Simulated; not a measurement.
Consider the formal exchange of groups at a C–C bond: `C#CCCF` + `FCCF` → `FCC(F)CF` + `C#CC`.

Program: an electronic-structure code. Geometries: PBE0-D4/def2-TZVP. ΔE: electronic, gas phase. CBS: MP2 limit from def2 TZ/QZ plus the TZ coupled-cluster correction, frozen cores. This one scheme is used for every species. DFT in def2-TZVPP. HSE06 is defined as in plane-wave codes. Each species was taken in one conformer, which may not be the lowest.

```json
{"level": "LDA (SPW92)", "ΔE (kJ/mol)": "-16.7"}
{"level": "revPBE-D4", "ΔE (kJ/mol)": "-10.9"}
{"level": "ωB97X-V", "ΔE (kJ/mol)": "-13.8"}
{"level": "r2SCANh", "ΔE (kJ/mol)": "-14.7"}
{"level": "r2SCAN0", "ΔE (kJ/mol)": "-14.2"}
{"level": "HSE06", "ΔE (kJ/mol)": "-11.6"}
{"level": "BHLYP", "ΔE (kJ/mol)": "-11.4"}
{"level": "RPA@PBE/def2-TZVPP", "ΔE (kJ/mol)": "-11.2"}
```

What does CCSD(T)/CBS give? (Estimate.)

The program gave: -11.5 kJ/mol. The listed levels differ from it by -5.2, 0.6, -2.3, -3.2, -2.7, -0.1, 0.1, 0.3 kJ/mol.

Largest T1 diagnostic among the species: 0.011.

Leaving LDA and LC-ωPBE aside and taking each functional with its dispersion term where it has one, the values, not all of them listed here, spread over 4.3 kJ/mol, from r2SCAN-D4 to BLYP-D4. LDA lies −5.3 kJ/mol from PBE without D4. At CCSD(T), def2-SVP lies −3.4 kJ/mol from the extrapolated value and def2-TZVPP −0.5 kJ/mol.

CCSD(T)/CBS has its own doubt, a few kJ/mol and more with outer-core shells, so smaller differences from it don't rank the levels.

Wall-clock times of runs on species here (7 to 11 atoms): revPBE-D4/def2-TZVPP single point (4 runs), 0.6 to 1.7 s each; LC-wPBE/def2-TZVPP single point (4 runs), 0.75 to 2.1 s each; wB97X-V/def2-TZVPP single point (4 runs), 2.1 to 6 s each; PBE0-D4/def2-TZVP vibrational analysis (4 runs), 21 s to 2.3 min each. They ran on 4 threads of Arm Neoverse V1 or Arm Neoverse V2 (where recorded). Some hosts were shared, so the times are rough. The program was a development build.
